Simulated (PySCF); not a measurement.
Isomers of C3H7N. Level of theory: PySCF, TDDFT CAM-B3LYP/def2-SVPD, vertical, gas phase, core orbitals frozen in the response. Geometries: PBE0-D3(BJ)/def2-SVP; one conformer of each isolated species. Triplets are in the Tamm–Dancoff approximation.

A. `C[C@@H]1CN1`
B. `C1CNC1`
C. `C/C=N\C`

Lowest singlet levels (six at most, fewer where fewer were computed) with oscillator strengths:

1. 4.91 eV (f 0.000); 6.77 eV (f 0.022); 7.61 eV (f 0.080); 7.66 eV (f 0.163); 7.90 eV (f 0.007); 8.03 eV (f 0.053); T1 4.11 eV
2. 6.84 eV (f 0.008); 7.45 eV (f 0.019); 7.70 eV (f 0.017); 7.97 eV (f 0.012); 8.64 eV (f 0.051); 8.96 eV (f 0.043); T1 6.60 eV
3. 6.09 eV (f 0.001); 6.86 eV (f 0.013); 6.94 eV (f 0.001); 7.53 eV (f 0.039); 8.29 eV (f 0.042); 8.53 eV (f 0.004); T1 5.81 eV

Question: Match each spectrum to its molecule.

Answer: 1 = C, 2 = A, 3 = B.
- A: S1 at 6.84 eV, HOMO→LUMO (77%), HOMO→LUMO+3 (14%); Löwdin shares by element: HOMO nitrogen 54%, carbon 29% or more, hydrogen 5% or more; LUMO carbon 41% or more, hydrogen 20% or more (atoms not listed hold the other 39%); HOMO -8.47 and LUMO 1.45 eV.
- B: S1 at 6.09 eV, HOMO→LUMO (74%), HOMO→LUMO+1 (21%); Löwdin shares by element: HOMO nitrogen 58%, carbon 20% or more, hydrogen 5% or more (atoms not listed hold the other 17%); LUMO carbon 46%, hydrogen 10% or more (atoms not listed hold the other 44%); HOMO -7.89 and LUMO 1.51 eV; point group Cs.
- C: S1 at 4.91 eV, HOMO→LUMO (98%); Löwdin shares by element: HOMO nitrogen 58%, carbon 30%; LUMO carbon 48%, nitrogen 34% (atoms not listed hold the other 19%); HOMO -8.35 and LUMO 1.10 eV.

Cost: 3 timed runs behind this (TDDFT CAM-B3LYP/def2-SVPD; inputs of 11 atoms) needed 20 to 22 s of wall time each, on one thread of Arm Neoverse V1 or Arm Neoverse V2 (where recorded). Some hosts were shared with other jobs, which can slow a run.
